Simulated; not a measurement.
Results of PBE-D4 (PAW) for chalcopyrite AgAlSe2.

Input:

Input:
```yaml
crystal:
  lattice:
    - [-2.9794162652, 2.9794162652, 5.455962822]
    - [2.9794162652, -2.9794162652, 5.455962822]
    - [2.9794162652, 2.9794162652, -5.455962822]
  atoms:
    - { symbol: Al, position: [0.5, 0.5, 0.0] }
    - { symbol: Al, position: [0.25, 0.75, 0.5] }
    - { symbol: Ag, position: [0.0, 0.0, 0.0] }
    - { symbol: Ag, position: [0.75, 0.25, 0.5] }
    - { symbol: Se, position: [0.875, 0.8413417827, 0.4663417827] }
    - { symbol: Se, position: [0.1586582173, 0.625, 0.0336582173] }
    - { symbol: Se, position: [0.375, 0.4086582173, 0.5336582173] }
    - { symbol: Se, position: [0.5913417827, 0.125, 0.9663417827] }
basis:
  ecutwfc: 520
  ecutrho_ratio: 4
  xc_grid: 2
kpoints:
  mp_grid: { grid: [8, 8, 8] }
  band_path:
    path:
      - [0.0, 0.0, 0.0]
      - [0.0, 0.0, 0.071429]
      - [0.0, 0.0, 0.142857]
      - [0.0, 0.0, 0.214286]
      - [0.0, 0.0, 0.285714]
      - [0.0, 0.0, 0.357143]
      - [0.0, 0.0, 0.428571]
      - [0.0, 0.0, 0.5]
      - [0.125, 0.125, 0.375]
      - [0.25, 0.25, 0.25]
      - [0.1875, 0.3125, 0.1875]
      - [0.125, 0.375, 0.125]
      - [0.0625, 0.4375, 0.0625]
      - [0.0, 0.5, 0.0]
      - [0.0, 0.4, 0.0]
      - [0.0, 0.3, 0.0]
      - [0.0, 0.2, 0.0]
      - [0.0, 0.1, 0.0]
      - [0.1, 0.1, -0.1]
      - [0.2, 0.2, -0.2]
      - [0.3, 0.3, -0.3]
      - [0.4, 0.4, -0.4]
      - [0.5, 0.5, -0.5]
      - [0.441517, 0.558483, -0.441517]
      - [0.383035, 0.616965, -0.383035]
      - [0.324552, 0.675448, -0.324552]
      - [-0.324552, 0.324552, 0.324552]
      - [-0.27046, 0.27046, 0.27046]
      - [-0.216368, 0.216368, 0.216368]
      - [-0.162276, 0.162276, 0.162276]
      - [-0.108184, 0.108184, 0.108184]
      - [-0.054092, 0.054092, 0.054092]
      - [-0.149104, 0.149104, 0.5]
      - [0.5, 0.5, -0.149104]
      - [0.5, 0.5, -0.236828]
      - [0.5, 0.5, -0.324552]
      - [0.5, 0.5, -0.412276]
    npoints: 1
hamiltonian:
  xc: pbe
  dispersion: d4
  pseudopotentials: { kind: paw }
scf:
  occupations: { method: fermi_dirac, width: 0.01 }
  convergence: { dr2_threshold: 0.0000000008 }
output:
  forces: true
  stress: true
  eigenvalues: true
  write_bands: true
```

From the output:

```
Crystal: 8 atoms, lattice volume = 193.729 Å³
Basis set: ecut = 520 eV, 5173 PW (Γ), exchange–correlation on 108×108×108 points (8 copies of the dense FFT grid, shifted against one another)
Bands: 65, of which v1, the nominal top of the filled ones, is band 54 counted from 1 (53 counted from 0)
Symmetry: 8 space group operations
Space group: I-42d (ITA 122), of the structure as read, at distance tolerance 5.8e-5 Å
k-points: 59 of 512 (time reversal used)
Functional: x = pbe(κ = 0.804, μ = 0.2195149727645171), c = pbe(β = 0.06672455060314922)
SCF iter   1: F=—  HF=-38140.149219 eV  |F-HF|=—  |Δ(HF+E_count)|=         —  Δρ=7.24e-4  dr2=7.74e-4
SCF iter   2: F=—  HF=-38140.154631 eV  |F-HF|=—  |Δ(HF+E_count)|=   5.41e-3  Δρ=3.84e-4  dr2=1.96e-4
  ...
SCF iter   8: F=—  HF=-38140.154739 eV  |F-HF|=—  |Δ(HF+E_count)|=   3.25e-9  Δρ=1.09e-6  dr2=2.39e-9
SCF iter   9: F=-38140.154739 eV  HF=-38140.154739 eV  |F-HF|=6.55e-11  |Δ(HF+E_count)|=  7.28e-11  Δρ=1.86e-7  dr2=7.83e-11
SCF 1 converged in 9 iterations: F = -38140.154739 eV  dr2 = 7.83e-11
SCF converged after 9 iterations
Free energy (F): -38140.154739 eV
Internal energy: -38140.154739 eV  (E = F + TS)
E sigma→0 (E₀):  -38140.154739 eV
Fermi energy:    7.949501 eV
--- Forces (eV/Å), atoms counted from 1 ---
  atom   1  Al     0.00000000     0.00000000    -0.00000000
  atom   2  Al     0.00000000     0.00000000     0.00000000
  atom   3  Ag     0.00000000     0.00000000     0.00000000
  atom   4  Ag     0.00000000     0.00000000    -0.00000000
  atom   5  Se    -0.00018783    -0.00000000     0.00000000
  atom   6  Se     0.00000000     0.00018783    -0.00000000
  atom   7  Se     0.00018783     0.00000000     0.00000000
  atom   8  Se     0.00000000    -0.00018783     0.00000000
--- Stress (GPa, compression-positive) ---
       -0.008416      -0.000000      -0.000000
       -0.000000      -0.008416       0.000000
       -0.000000       0.000000      -0.007130
  P = ⅓ Tr σ = -0.0080 GPa (-0.080 kbar)
```

Cost on a shared machine: about 100 core-seconds (a rough figure).

The program is a quantum-chemistry and plane-wave code.
